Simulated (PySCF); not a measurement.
H2N, SMILES [NH2] (connectivity only; charge and spin as stated), charge -1, multiplicity 1. Heavy atoms are numbered as in [NH2:1]. Hydrogens are named by the atom that carries them.

Geometry: r2SCAN-D4/def2-TZVPD. The multiplicity is an assumed one; other spin states were not compared. The isomer is the one that the SMILES or the coordinates give; other isomers of the formula were not compared.

Level of theory: CAM-B3LYP/def2-TZVPD (PySCF).

Mulliken values depend strongly on the basis, most of all with diffuse functions as here. Atomic charges (e), one atom of each kind:

| atom | IAO | Mulliken | meta-Löwdin |
|---|---|---|---|
| N1 (NH2) | -1.31 | -0.60 | -1.09 |
| H on N1 | 0.15 | -0.20 | 0.05 |
